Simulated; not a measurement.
Results of dielectric-dependent PBEsol hybrid (PAW) for HgO (Pnma, No. 62).

Input:

Input:
```yaml
crystal:
  lattice:
    - [6.6138691679, 0.0, 0.0]
    - [0.0, 5.5560208638, 0.0]
    - [0.0, 0.0, 3.5806541765]
  atoms:
    - { symbol: Hg, position: [0.614956459, 0.75, 0.7471615497] }
    - { symbol: Hg, position: [0.385043541, 0.25, 0.2528384503] }
    - { symbol: Hg, position: [0.885043541, 0.25, 0.2471615497] }
    - { symbol: Hg, position: [0.114956459, 0.75, 0.7528384503] }
    - { symbol: O, position: [0.8634496843, 0.75, 0.0770806391] }
    - { symbol: O, position: [0.1365503157, 0.25, 0.9229193609] }
    - { symbol: O, position: [0.6365503157, 0.25, 0.5770806391] }
    - { symbol: O, position: [0.3634496843, 0.75, 0.4229193609] }
  host: atoms
basis:
  ecutwfc: 460
  ecutrho_ratio: 4
  xc_grid: 2
kpoints:
  mp_grid: { grid: [4, 4, 6] }
  band_path: { path: [[0, 0, 0], [0, 0.5, 0.1875], [0, 0, 0.125]], npoints: 1 }
hamiltonian:
  xc:
    exchange: pbesol
    correlation: pbesol
    exx: { coeff: inverse_dielectric }
  dispersion: none
  pseudopotentials: { paw: { folder: ./paw }, kind: paw }
scf:
  occupations: { method: fermi_dirac, width: 0.01 }
  convergence: { dr2_threshold: 0.0000000008 }
output:
  forces: true
  stress: true
  eigenvalues: true
  write_bands: true
```

**Question.** How many irreducible k-points, plane waves at Γ does the program set up, and what pressure does the run end with?

**Answer.** 36 irreducible k-points, 2953 plane waves at Γ; P = -1.87 GPa, so the cell is stretched on average and its volume would shrink at this level.

Output (set-up and result lines):

```
WARN output.stress: scf.exx.energy_threshold = 1e-6 eV is looser than the 8e-8 eV advised for a stress under a hybrid functional (1e-8 eV for each atom of the …
Crystal: 8 atoms, lattice volume = 131.578 Å³
Basis set: ecut = 460 eV, 2953 PW (Γ), exchange–correlation on 96×80×54 points (8 copies of the dense FFT grid, shifted against one another)
Bands: 63, of which v1, the nominal top of the filled ones, is band 52 counted from 1 (51 counted from 0)
Symmetry: 8 space group operations
Space group: Pnma (ITA 62), of the structure as read, at distance tolerance 5.1e-5 Å
k-points: 36 of 96
Initial density: superposition of atomic densities (chi_scale 0.1, normalization cell, long waves kept (reshape's long-wave potential 0.00 eV rms))
SCF iter   1: F=—  HF=-56916.730855 eV  |F-HF|=—  |Δ(HF+E_count)|=         —  Δρ=7.32e-2  dr2=3.82e0
SCF iter   2: F=—  HF=-56915.935827 eV  |F-HF|=—  |Δ(HF+E_count)|=   7.95e-1  Δρ=2.45e-2  dr2=2.51e-1
  ...
Crystal: 8 atoms, lattice volume = 131.578 Å³
Initial density: handed on by an earlier stage of this run
Functional: x = 0.8335631272413949 pbesol(κ = 0.804, μ = 0.12345679012345678) + 0.1664368727586051 exact, c = pbesol(β = 0.046)
Crystal: 8 atoms, lattice volume = 131.578 Å³
SCF iter   4: F=—  HF=-57028.533531 eV  |F-HF|=—  |Δ(HF+E_count)|=   1.05e-7  Δρ=1.28e-6  dr2=1.29e-9
SCF iter   5: F=-57028.533531 eV  HF=-57028.533531 eV  |F-HF|=3.64e-11  |Δ(HF+E_count)|=   3.63e-9  Δρ=3.22e-7  dr2=6.31e-11
SCF 3 converged in 5 iterations: F = -57028.533531 eV  dr2 = 6.31e-11
Free energy (F): -57028.533528 eV
Internal energy: -57028.533528 eV  (E = F + TS)
E sigma→0 (E₀):  -57028.533528 eV
Fermi energy:    10.773793 eV
--- Forces (eV/Å), atoms counted from 1 ---
  atom   1  Hg     0.00928177     0.00000000    -0.01688422
  atom   2  Hg    -0.00928177    -0.00000000     0.01688422
  atom   3  Hg    -0.00928177     0.00000000    -0.01688422
  atom   4  Hg     0.00928177    -0.00000000     0.01688422
  atom   5  O     -0.00249994     0.00000000    -0.24605336
  atom   6  O      0.00249994    -0.00000000     0.24605336
  atom   7  O      0.00249994     0.00000000    -0.24605336
  atom   8  O     -0.00249994    -0.00000000     0.24605336
--- Stress (GPa, compression-positive) ---
       -3.284725       0.000000       0.000000
        0.000000      -0.396752      -0.000000
        0.000000      -0.000000      -1.936448
  P = ⅓ Tr σ = -1.8726 GPa (-18.726 kbar)
```

The PAW data were made under PBE.

Note: cell and atoms aren't relaxed at this level (largest force component 0.25 eV/Å, pressure -1.9 GPa). Note: the crystal is built of zigzag Hg–O chains with only weak bonds between them, and the level has no dispersion term, which can affect the chains' spacing and the pressure.

The program is a quantum-chemistry and plane-wave code.
